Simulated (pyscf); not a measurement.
H₂N–SiH₂–Cl + H• -> •H₂Si–Cl + NH₃ (substitution at N; doublet surface; N–Si broken, H–N formed). PySCF, gas phase, ωB97X-D3(BJ)/def2-SVP geometries. Correlated levels are frozen-core, on RHF or UHF. ΔMP2 is the change of the MP2 total energy from the triple- to the quadruple-zeta basis. Energies in eV from the separated reactants.

```json
[
 {"level": "PBE/def2-TZVP", "barrier": "0.43", "reaction energy": "-0.21"},
 {"level": "r²SCAN/def2-TZVP", "barrier": "0.53", "reaction energy": "-0.18"},
 {"level": "B3LYP-D3(BJ)/def2-TZVP", "barrier": "0.61", "reaction energy": "-0.19"},
 {"level": "PBE0-D3(BJ)/def2-TZVP", "barrier": "0.66", "reaction energy": "-0.11"},
 {"level": "M06-2X/def2-TZVP", "barrier": "0.89", "reaction energy": "-0.05"},
 {"level": "ωB97M-D3(BJ)/def2-TZVP", "barrier": "0.88", "reaction energy": "-0.03"},
 {"level": "CCSD(T)/def2-TZVPP + ΔMP2(QZVPP)", "barrier": "0.84", "reaction energy": "-0.11"}
]
```

Of the functionals in the table, ωB97M-D3(BJ) is closest to CCSD(T)/def2-TZVPP + ΔMP2(QZVPP) in the barrier (0.03 eV apart) and PBE least close (0.41 eV); that level has limits of its own. On the product side the descent ends in a complex, 0.27 eV under the separated species and 1.24 eV under the saddle at ωB97X-D3(BJ)/def2-TZVP. At ωB97X-D3(BJ) the barrier from the zero used here is 0.98 eV. This is the saddle that the search found; another between the same sides may lie lower. The angle at the attacked N is 131°. The CCSD(T) − MP2 part came from the unnamed code, without density fitting, on the same reference.
